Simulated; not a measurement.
Relaxed structures of C$_{2}$H$_{2}$OS, singlet (PBE0-D4/def2-TZVP; forces vanish, vibrations not checked; lower isomers may exist, and structures with a doubtful reference or unclear bonds are left out; Å). Computed with an electronic-structure code (basis: def2-TZVPP); correlated methods freeze the cores.

(1) Rank them by CCSD(T) energy, lowest first, and give each one's height above the lowest. Links in brackets join atoms within 1.22 times the sum of their covalent radii (1.1 for two metals). (An estimate is asked for; the value comes from the calculation.)
A.
C₂H₂OS (O=C=CS)
```
6
angstrom
O -0.5533 -2.1937 0.1659
C -0.0513 -1.1580 0.0931
C 0.5029 0.0304 -0.0052
S -0.4235 1.2636 -0.8398
H 1.5088 0.1896 0.3586
H -0.9836 1.8680 0.2274
```
B.
C₂H₂OS ([O][C][C][SH2])
```
6
angstrom
O -0.4999 -2.2611 0.2576
C -0.1128 -1.1804 0.0456
C 0.4546 -0.0451 -0.1289
S 0.0209 1.4149 -0.7006
H -0.6305 1.2772 -1.9054
H -1.1639 1.8158 -0.1257
```
C.
C₂H₂OS (OC1=CS1)
```
6
angstrom
O -0.4190 -2.1851 0.4217
C -0.0798 -0.9509 0.1280
C 0.8343 -0.0606 0.1004
S -0.8449 0.5165 -0.5440
H 1.8116 0.3559 0.2358
H -1.3496 -2.3174 0.2101
```

T1 diagnostic: at most 0.019.

## Answers

(1) The calculation gives: A (0.0 kJ/mol), C (172.3 kJ/mol), B (224.5 kJ/mol). Heights count from the lowest.

For scale, one of the runs: CCSD(T)/def2-TZVPP, 163 basis functions, launched by `dft run in.yaml --threads 2 --pin off --events-out ev --progress --plain --max-ram 4352MiB`. The run took 12 s on 2 CPU threads of an Intel Xeon 6975P-C (shared host), with 1.3 GiB of host memory at its peak.
